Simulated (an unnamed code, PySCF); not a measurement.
Singlet and triplet states: SiXY, Y = H. Gas-phase values, no solvent. Strings in code marks are SMILES.

Quantity: adiabatic spin-state energy, in kJ/mol. Some species have an unstable restricted or a spin-contaminated DFT solution; their geometries come from it and their DFT energies are left out. Coupled cluster starts from unrestricted HF for open shells and from restricted HF for singlets.

Level 1: B3LYP/cc-pVTZ // PBE0-D3(BJ)/def2-TZVP (unnamed code)
Level 2: CAM-B3LYP/cc-pVTZ // PBE0-D3(BJ)/def2-TZVP (unnamed code)
Level 3: r2SCAN0/cc-pVTZ // PBE0-D3(BJ)/def2-TZVP (unnamed code)
Level 4: M06-2X/6-31G* // PBE0-D3(BJ)/def2-TZVP (PySCF)

```tsv
species	level 2	level 3	level 4
`O[SiH]`: multiplicity 3 minus multiplicity 1	162.6	126.0	162.1
`N[SiH]`: multiplicity 3 minus multiplicity 1	169.9	135.3	169.3
`C#C[SiH]`: multiplicity 3 minus multiplicity 1	99.9	61.9	93.0
`[SiH2]`: multiplicity 3 minus multiplicity 1	83.3	45.1	78.2
`C[SiH]`: multiplicity 3 minus multiplicity 1	94.7	57.5	88.7
```

Question: What does level 1 give for each?

Answer: 
- `O[SiH]`: multiplicity 3 minus multiplicity 1: 163.8
- `N[SiH]`: multiplicity 3 minus multiplicity 1: 170.6
- `C#C[SiH]`: multiplicity 3 minus multiplicity 1: 101.7
- `[SiH2]`: multiplicity 3 minus multiplicity 1: 86.0
- `C[SiH]`: multiplicity 3 minus multiplicity 1: 96.3
